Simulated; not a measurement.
A run for the program: R-wB97M-V/def2-TZVPPD on SiH4 (SMILES [SiH4]) with ghost functions. Files ending in .json are basis or fitting sets from the Basis Set Exchange.

Input:
```yaml
crystal:
  periodic: [false, false, false]
  atoms:
    - {symbol: Si, position_ang: [0.01950244, 0.15673216, 3.41009185]}
    - {symbol: H, position_ang: [0.83539868, 1.26625768, 2.87322551]}
    - {symbol: H, position_ang: [-1.36150382, 0.24779467, 2.88510926]}
    - {symbol: H, position_ang: [-0.01570407, 0.23435053, 4.88886131]}
    - {symbol: H, position_ang: [0.60912343, -1.14017927, 3.00673660]}
basis:
  gaussian:
    orbitals: def2-TZVPPD.json
    ghost_atoms:
      - {symbol: Cl, position_ang: [-0.06853986, -0.33803311, -0.32481316]}
      - {symbol: H, position_ang: [-0.67544480, -1.32229006, 0.22906320]}
hamiltonian:
  xc: {name: wB97M-V}
scf: {lower_state_search: off}
```

The head of its log:

```
Functional definition: wB97M-V
[...]
these checks for a lower state are left out or cut short: stability, starts, cluster_reference, orbital_swaps, neighbouring_geometries, increment
integrals: 0.12 GiB planned
921 factors; their error is unknown
integrals: 0.15 GiB planned
251 factors; integrals over basis functions are off by at most 3.9e-5 eV
mean field: 0.89 GiB planned
mean field evaluation 1: about -7941.3987 eV, gradient 6.2e0 eV
mean field evaluation 2: about -7941.5339 eV, gradient 1.1e0 eV
```

Question: What total energy does the run end on?

Answer: -291.8465 hartree.
